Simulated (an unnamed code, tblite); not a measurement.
Removing an electron: the cluster C₄⁻ (the lowest doublet isomer of a short search). The state is a doublet with charge -1. Geometry: PBE-D4/def2-TZVPD. The unnamed code, gas phase; energy differences of separate SCF runs; the oxidised species is a triplet (the singlet lies 0.89 eV higher at PBE0-D4/def2-TZVPD).

Cartesian coordinates in Å:
```
C 0.441 0.415 -0.285
C -1.289 -1.210 0.832
C 1.289 1.210 -0.832
C -0.441 -0.415 0.285
```

The xTB rows come from tblite. The structure comes from a short search, and lower isomers may exist.

```json
{"level": "GFN1-xTB", "−HOMO (eV)": "–", "vertical IE (eV)": "8.15", "−LUMO (eV)": "–", "HOMO–LUMO gap (eV)": "–"}
{"level": "PBE-D4/def2-TZVPD", "−HOMO (eV)": "0.71", "vertical IE (eV)": "3.83", "−LUMO (eV)": "0.46", "HOMO–LUMO gap (eV)": "0.25"}
{"level": "r2SCAN-D4/def2-TZVPD", "−HOMO (eV)": "0.90", "vertical IE (eV)": "3.82", "−LUMO (eV)": "0.14", "HOMO–LUMO gap (eV)": "0.76"}
```

**Question.** Estimate the rows for GFN2-xTB, PBE0-D4/def2-TZVPD.

**Answer.** 
| level | −HOMO (eV) | vertical IE (eV) | −LUMO (eV) | HOMO–LUMO gap (eV) |
| --- | --- | --- | --- | --- |
| GFN2-xTB | – | 7.62 | – | – |
| PBE0-D4/def2-TZVPD | 1.68 | 3.80 | -0.58 | 2.27 |

  HOMO and LUMO are the levels of the spin that leaves or enters (xTB has no such levels and no spin-polarisation term). Other spin states of the ions may lie lower, which would lower the ionisation energy or raise the affinity. Raw xTB energy differences between charge states are shifted by several eV; the methods need an empirical correction for them.

Wall time of the runs with 4 atoms in the input: PBE-D4/def2-TZVPD single point in the unnamed code (2 runs), 1.2 to 4 s each on 4 threads; PBE0-D4/def2-TZVPD single point in the unnamed code (2 runs), 1.4 to 6 s each on 4 threads; r2SCAN-D4/def2-TZVPD single point in the unnamed code (2 runs), 2.6 to 21 s each on 4 threads. They ran on Arm Neoverse V1. Each time covers all that its run computed. The hosts were shared with other jobs. The unnamed code was a development build.
